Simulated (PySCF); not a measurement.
**Gas-phase XPS of `C#CC#CC#N`, computed**

C5HN.
Numbering: `[CH:1]#[C:2][C:3]#[C:4][C:5]#[N:6]`

Method: PySCF 2.14.0, delta-SCF UKS SCAN, pcX-2 on the ionised atom, pcseg-1 elsewhere, spin-free X2C. These are vertical core ionisation energies against the vacuum level, from separate self-consistent calculations with and without the core hole.

Task: List the computed XPS lines with their assignment.

Result: 
```tsv
atom(s)	bonded to	level	binding energy (eV)	above the level's lowest (eV)	count
C1	C (triple bond) and H	C 1s	291.27	0.00	1
C4	C (triple bond) and C	C 1s	292.03	+0.76	1
C5	N (triple bond) and C	C 1s	292.78	+1.51	1
N6	C (triple bond)	N 1s	405.04	0.00	1
```

The listed C 1s values span 1.51 eV, from C1 (bonded to C (triple bond) and H) to C5 (bonded to N (triple bond) and C). The widest gap between neighbouring values is 0.76 eV, between 291.27 and 292.03 eV. Summing the Pauling electronegativity differences to the bonded atoms, each weighted by its formal bond order, gives -0.35 for the lowest site and +1.47 for the highest; no listed site has a larger sum than the highest.

Task: Which photon energy gives electrons from C 1s of C1 a kinetic energy of 150 eV, and what is their de Broglie wavelength?

Result: hν = 291.27 + 150 = 441.27 eV, recoil neglected; λ = 12.264 Å/√(E/eV) = 1.00 Å.

Task: Give the binding energy of C 1s of C1 in hartree and in kJ/mol.

Result: 291.27 eV = 10.7040 Eh = 28103 kJ/mol.

The list is incomplete; no value stands for C 1s of C2, C3 (hole states with ⟨S²⟩ of 1 or more are left out). Spin contamination (⟨S²⟩ against 0.75 for a pure doublet) is marked for C 1s of C1 (0.96), C 1s of C4 (0.96), C 1s of C5 (0.99) and N 1s of N6 (0.90), which makes these values less certain. Geometry: GFN2-xTB; no solvent, vibrations or thermal averaging.

The PySCF run behind this (7 atoms in its input) needed 21 s of wall time on one thread (processor not recorded).
